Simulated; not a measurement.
Reading a saddle point

A first-order saddle point of C2H5N2, doublet, PBE0-D4/def2-TZVP, with one imaginary mode of 1556i cm⁻¹:

```
9
angstrom
H 0.5559 0.0578 0.4103
C 0.4239 0.0524 -0.8598
C -0.9466 -0.1231 -1.2117
N -2.0645 -0.2668 -1.4544
N 0.4586 0.0458 1.7216
H 1.0584 -0.7754 -1.1726
H 0.8254 1.0188 -1.1604
H -0.0903 -0.8076 1.8603
H -0.2207 0.7982 1.8666
```

Program: an electronic-structure code. Basis: def2-TZVPP and def2-QZVPP. Cores are frozen in the correlated methods; orbitals are unrestricted. Extrapolation: Hartree–Fock as exp(−7.88 √X), correlation as X^−2.97.

Question: Which contacts change along the imaginary mode, and what lies on either side? (A judgement: the text doesn't fix the answer.)

Answer: Computed: The step is C₂H₃N (CC#N) + NH₂ → C₂H₂N ([CH2][C][N]) + NH₃, with the molecules in contact on both sides. Shortening one way: H1–N5; lengthening the same way: H1–C2.
```csv
pair,one side (Å),saddle (Å),other side (Å)
H1–N5,2.62,1.32,1.01
H1–C2,1.09,1.28,6.19
```

Question: Which side is lower, and how far does the saddle lie above each? (Judge from chemistry; the value comes from the calculation.)

Answer: By the calculation: The side with H1–N5 short is lower by 38.1 kJ/mol; the saddle lies 100.4 kJ/mol above it and 62.3 kJ/mol above the other (CCSD(T) at an estimated basis limit (MP2 extrapolated from triple and quadruple zeta, plus CCSD(T) − MP2 in triple zeta); electronic energies).

No T1 diagnostic of these runs exceeds 0.029. ⟨S²⟩ of the unrestricted Hartree–Fock references: 0.76 to 0.93 (a pure state has 0.75). The unrestricted reference is spin-contaminated, which hurts MP2 most.

Labels in which every atom is bracketed show which atoms are joined, not bond orders.

For scale, one of the runs: CCSD(T)/def2-TZVPP, 194 basis functions, launched by `dft run in.yaml --threads 4 --pin off --events-out ev --progress --plain --max-ram 9574MiB`. The run took 2.4 min on 4 CPU threads of an Arm Neoverse V1 (shared host), with 6.2 GiB of host memory at its peak.
